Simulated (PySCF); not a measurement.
Isomers of C2H3Cl2 (doublet state), one GFN2-xTB conformer each. Single-point energies are computed at B3LYP/pcH-1 (PySCF, gas phase, no added dispersion term), electronic only. GFN2-xTB treats the open shell by occupation alone, and not every SCF solution was tested for stability.

**Question.** Rank them by B3LYP/pcH-1 energy, lowest first (kJ/mol).
A. `[CH2:1][CH:2]([Cl:3])[Cl:4]` (doublet state) with H–C1–C2–Cl3 32° and -159°
B. `Cl[C](C)Cl` [radical]
C. `[Cl:1][CH:2][CH2:3][Cl:4]` (doublet state) with Cl1–C2–C3–Cl4 -86°

**Answer.** B (0.0), C (2.0), A (33.1).

Neighbours under 21 kJ/mol apart (C[C](Cl)Cl and Cl[CH]CCl) can change places with a better method, another conformer or zero-point energy. GFN2-xTB itself gives, in the same order: 0.0, 26.8, 67.7. Both levels put the same isomer lowest; measured from each level's own lowest isomer, the values differ by up to 34.6 kJ/mol ([CH2]C(Cl)Cl: 67.7 against 33.1).

Run times: 3 timed runs behind this (inputs of 7 atoms) took 13 to 16 s of wall time each, on one thread (processor not recorded).
